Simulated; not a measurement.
Chalcopyrite AgGaSe₂ was calculated with r²SCAN+rVV10 (PAW).

Settings: plane-wave cutoff 560 eV, 8×8×8 k mesh, Fermi–Dirac smearing 0.01 eV, no spin polarisation, scalar-relativistic PAW data made under PBE.

On both sides of the equilibrium volume: at 23.982 Å³/atom the pressure is 1.29 GPa and the direct gap at Γ 0.904 eV; at 24.961 Å³/atom they are -1.15 GPa and 0.791 eV. The fitted bulk modulus is 60.6 GPa.

Problem. Work out the volume deformation potential of this gap and its pressure coefficient, in two ways.

Solution. a_V = dE_g/d ln V = (0.791 − 0.904)/ln(24.961/23.982) = -2.82 eV. Since dP = −B d ln V, dE_g/dP = −a_V/B = 47 meV/GPa. Straight from the pressures: (0.904 − 0.791)/(1.29 − (-1.15)) = 46 meV/GPa. At this level and over this range the gap at Γ widens under pressure.

Spin–orbit coupling is not included.

Note: the bulk modulus comes from volumes at which shape and atoms were relaxed.
